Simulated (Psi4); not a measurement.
# C3H3N (SMILES [C-]#[N+]C=C): B3LYP/6-31G(d) (Cartesian functions)

Aim: the vertical ionisation energy of C3H3N at B3LYP/6-31G* (Cartesian functions), from 2 runs. The job is set up through a Python script.

The results are computed with Psi4 1.11.

## Step 1: The system as given

The species is C3H3N (7 atoms), meant as a singlet with charge 0. SMILES: `[C-]#[N+]C=C`. The coordinates come from a GFN2-xTB relaxation.

Bond lengths: C1–N2 1.167 Å, N2–C3 1.356 Å, C3–C4 1.325 Å, C3–H5 1.083 Å, C4–H6 1.075 Å, C4–H7 1.077 Å. Angles: C1–N2–C3 179.0°, N2–C3–C4 122.6°, N2–C3–H5 114.1°, C4–C3–H5 123.2°, C3–C4–H6 121.1°, C3–C4–H7 121.5°, H6–C4–H7 117.4°.

## Step 2: The energy at B3LYP/6-31G(d) (Cartesian functions)

The input, c3h3n.xyz:

```xyz
7
C3H3N
C      0.711430    -2.322280     0.468870
N      0.559960    -1.172370     0.335730
C      0.404760     0.166800     0.193400
C     -0.668010     0.706600    -0.367360
H      1.232800     0.751230     0.575140
H     -0.765080     1.772300    -0.467880
H     -1.475860     0.097720    -0.737890
```

The input, c3h3n.py:

```python
import psi4

psi4.set_memory('1600 MB')
psi4.set_num_threads(1)
psi4.set_output_file('psi4.out', False)

with open('c3h3n.xyz') as f:
    atoms = ''.join(f.readlines()[2:])
m = psi4.geometry('0 1\n' + atoms + 'symmetry c1')

options = {'basis': '6-31G*', 'puream': False, 'e_convergence': 1e-09, 'd_convergence': 1e-08, 'scf_type': 'pk', 'dft_radial_points': 99, 'dft_spherical_points': 590}
psi4.set_options(options)

E = psi4.energy('b3lyp')
print('E =', round(E, 9))
```

Command:

```
$ python c3h3n.py
```

psi4.out:

```text
[...]
  Running in c1 symmetry.
[...]
  Nuclear repulsion =   93.359321315705984
[...]
  Multiplicity = 1
[...]
  Nalpha       = 14
  Nbeta        = 14
[...]
    Number of basis functions: 66
[...]
   @RKS iter   1:  -170.61213223388381   -4.05849e-01   9.08412e-03 DIIS/ADIIS
[...]
   @RKS iter  12:  -170.79598514175768   -2.27374e-13   1.88362e-09 DIIS
[...]
    Orbital Energies [Eh]
    ---------------------
    Doubly Occupied:
       1A    -14.377439     2A    -10.261134     3A    -10.221223
       4A    -10.213429     5A     -0.973300     6A     -0.811237
       7A     -0.684275     8A     -0.554832     9A     -0.492234
      10A     -0.421214    11A     -0.417424    12A     -0.351114
      13A     -0.303352    14A     -0.279079
[...]
  @RKS Final Energy:  -170.79598514175768
   => Energetics <=
    Nuclear Repulsion Energy =             93.3593213157059836
    One-Electron Energy =                -413.4942438327555010
    Two-Electron Energy =                 168.9290516120614143
    DFT Exchange-Correlation Energy =     -19.5901142367695726
    Empirical Dispersion Energy =           0.0000000000000000
    VV10 Nonlocal Energy =                  0.0000000000000000
    Total Energy =                       -170.7959851417576829
[...]
 Multipole Moments:
 ------------------------------------------------------------------------------------
     Multipole            Electronic (a.u.)      Nuclear  (a.u.)        Total (a.u.)
 ------------------------------------------------------------------------------------
 L = 1.  Multiply by 2.5417464519 to convert [e a0] to [Debye]
 Dipole X            :          1.3687971           -1.5932935           -0.2244964
 Dipole Y            :         -2.8438757            4.1117801            1.2679044
 Dipole Z            :          0.8208834           -0.9950862           -0.1742028
 Magnitude           :                                                    1.2993563
[...]
```

Standard output:

```text
E = -170.795985142
```

It took 11 s on 1 thread of Intel Xeon Platinum 8488C (Sapphire Rapids), shared host; peak memory 0.91 GiB.

## Step 3: The doublet cation: energy and gradient at UB3LYP/6-31G(d) (Cartesian functions)

c3h3n.xyz is that of step 2.

The input, job.py:

```python
import psi4

psi4.set_memory(1600000000)
psi4.set_num_threads(1)
psi4.set_output_file('run.log', False)

with open('c3h3n.xyz') as f:
    atoms = ''.join(f.readlines()[2:])
geom = psi4.geometry('1 2\n' + atoms + 'symmetry c1\nno_reorient\nno_com')

options = {'basis': '6-31G*', 'reference': 'uks', 'puream': False, 'e_convergence': 1e-09, 'd_convergence': 1e-08, 'scf_type': 'pk', 'dft_radial_points': 99, 'dft_spherical_points': 590, 'maxiter': 200}
psi4.set_options(options)

energy_value, wavefunction = psi4.gradient("b3lyp", return_wfn=True)
psi4.oeprop(wavefunction, "MAYER_INDICES", "QUADRUPOLE", "MULLIKEN_CHARGES")
print('gradient / Eh bohr^-1')
print(energy_value.np.round(6))
print(f'energy = {wavefunction.energy():.10f} Eh')
```

Command:

```
$ python job.py
```

run.log (excerpt; [...] marks lines left out):

```text
[...]
  Running in c1 symmetry.
[...]
  Nuclear repulsion =   93.359321315705984
[...]
  Multiplicity = 2
[...]
  Nalpha       = 14
  Nbeta        = 13
[...]
    Number of basis functions: 66
[...]
   @UKS iter   1:  -170.15733737136742    4.89456e-02   9.90461e-03 ADIIS/DIIS
[...]
   @UKS iter  24:  -170.41853638216827   -1.46088e-11   6.72001e-09 DIIS
[...]
   @S^2 Observed:                7.531665905E-01
[...]
  @UKS Final Energy:  -170.41853638216827
   => Energetics <=
    Nuclear Repulsion Energy =             93.3593213157059836
    One-Electron Energy =                -405.6684184198711591
    Two-Electron Energy =                 161.2157721122996179
    DFT Exchange-Correlation Energy =     -19.3252113903026981
    Empirical Dispersion Energy =           0.0000000000000000
    VV10 Nonlocal Energy =                  0.0000000000000000
    Total Energy =                       -170.4185363821682699
[...]
  -Total Gradient:
     Atom            X                  Y                   Z
    ------   -----------------  -----------------  -----------------
       1       -0.012194498739     0.087464328763    -0.010574203317
       2        0.018731731690    -0.109280529315     0.014945533663
       3       -0.074413098583     0.057815586491    -0.039699409594
       4        0.065583452568    -0.026569726057     0.033717107118
       5       -0.003588020420    -0.004457602415    -0.001680156058
       6       -0.000631326687    -0.009728650697     0.000265182820
       7        0.006512189642     0.004755513282     0.003026304004
[...]
 Multipole Moments:
 ------------------------------------------------------------------------------------
     Multipole            Electronic (a.u.)      Nuclear  (a.u.)        Total (a.u.)
 ------------------------------------------------------------------------------------
[...]
  Mulliken Charges: (a.u.)
   Center  Symbol    Alpha    Beta     Spin     Total
       1     C     2.94767  2.81610  0.13156  0.23623
       2     N     3.65110  3.52300  0.12810 -0.17410
       3     C     3.03343  2.77653  0.25690  0.19004
       4     C     3.35768  2.81663  0.54105 -0.17431
       5     H     0.33671  0.34723 -0.01052  0.31605
       6     H     0.33631  0.36073 -0.02442  0.30296
       7     H     0.33710  0.35977 -0.02268  0.30313
   Total alpha = 14.00000, Total beta = 13.00000, Total charge =  1.00000
  Mayer Bond Indices:
[...]
```

The script printed:

```text
gradient / Eh bohr^-1
[[-0.012194  0.087464 -0.010574]
 [ 0.018732 -0.109281  0.014946]
 [-0.074413  0.057816 -0.039699]
 [ 0.065583 -0.02657   0.033717]
 [-0.003588 -0.004458 -0.00168 ]
 [-0.000631 -0.009729  0.000265]
 [ 0.006512  0.004756  0.003026]]
energy = -170.4185363822 Eh
```

It took 31 s on 1 thread of Intel Xeon Platinum 8488C (Sapphire Rapids), shared host; peak memory 0.91 GiB.

## Step 4: Outcome

At B3LYP/6-31G* (Cartesian functions):

| quantity | value |
| --- | --- |
| singlet C3H3N: total energy | -170.79599 Eh |
| singlet C3H3N: dipole moment | 3.30 D |
| singlet C3H3N: HOMO energy | -7.59 eV |
| singlet C3H3N: LUMO energy | -1.11 eV |
| singlet C3H3N: HOMO–LUMO gap | 6.49 eV |
| doublet cation: total energy | -170.41854 Eh |
| doublet cation: HOMO energy (highest over α and β) | -14.69 eV |
| doublet cation: LUMO energy (lowest over α and β) | -12.95 eV |
| doublet cation: ⟨S²⟩ | 0.753 |
| doublet cation: largest force on an atom | 5.753 eV/Å |
| vertical ionisation energy (to the doublet cation) | 10.271 eV |

In words: Removing an electron at fixed nuclei costs 10.27 eV (991 kJ/mol). −ε(HOMO) before ionisation, 7.59 eV, is 2.68 eV below this ionisation energy. Mulliken charges (doublet cation) run from -0.17 on C4 to +0.32 on H5.
